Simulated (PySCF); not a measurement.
Gas-phase reaction: AlOH + 2 AlHCl2 + 2 ClO → 3 AlCl2OH

Energies from PySCF (xtb for GFN2), thermal terms from the rigid-rotor harmonic-oscillator model, ideal gas at 1 bar. † marks an energy on the PBE0/def2-TZVP geometry and frequencies; other levels use their own. Open shells (unrestricted): ClO (multiplicity 2); the rest are closed-shell singlets. GFN2 has no spin-polarisation term. Spin-orbit splitting is ignored; it lowers the true energy and changes the entropy of ClO. AlHCl2, AlCl2OH: computed as isolated molecules; such fragments, hydroxides, amides, oligomers or adducts are transient or little studied in the gas. Warning, point group unlike the PBE0 one: AlCl2OH (GFN2-xTB).

PBE/def2-SVP gives ΔH°(298 K) = -1387 kJ.

### Question
What do LDA/def2-TZVP†, M06-2X/def2-TZVP†, GFN2-xTB give?

### Answer
LDA/def2-TZVP†: -1458 kJ; M06-2X/def2-TZVP†: -1488 kJ; GFN2-xTB: -1487 kJ. For scale, ΔH°(298 K) is -1387 kJ at this level, -1444 kJ at ωB97M-V/def2-TZVP†, and runs from -1488 to -1317 kJ over the 13 levels computed († marks an energy on the PBE0/def2-TZVP geometry).
